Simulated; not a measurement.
Input file:

```yaml
crystal:
  periodic: [false, false, false]
  atoms:
    - { symbol: B, position_ang: [0.091124, -0.238985, 0.271554] }
    - { symbol: H, position_ang: [-0.960281, 0.308233, 0.940069] }
    - { symbol: H, position_ang: [1.032616, 0.39218, 0.700614] }
    - { symbol: H, position_ang: [-0.224496, -0.12591, -0.890608] }
    - { symbol: "N", position_ang: [0.000742, -1.714167, 0.852147] }
    - { symbol: H, position_ang: [-0.455863, -2.376621, 0.232965] }
    - { symbol: Si, position_ang: [1.23682, -2.317616, 1.93596] }
    - { symbol: H, position_ang: [0.874255, -3.710324, 2.33765] }
    - { symbol: H, position_ang: [2.592742, -2.330478, 1.304917] }
    - { symbol: H, position_ang: [1.278687, -1.436807, 3.139156] }
    - { symbol: H, position_ang: [-0.840846, -0.664506, 1.182577] }
basis:
  gaussian: { orbitals: def2-SVP }
hamiltonian:
  xc: pbe0
  dispersion: d4
md:
  timestep: 0.5
  n_steps: 200
  ensemble: nve
  temperature: 100.0
  initial_velocities: maxwell_boltzmann
  seed: 9830
```

Command:

```bash
$ dft run input.yaml --threads 2 --pin off --max-ram 3072MiB --backend cpu --events-out ev --progress --plain --runs-dir out
```

Hardware: 2 threads of Arm Neoverse V1 (shared host).

Q: Roughly how long does this run take, and how much memory?

A: 5.3 min, with a peak of 0.15 GiB, for 201 ionic steps.
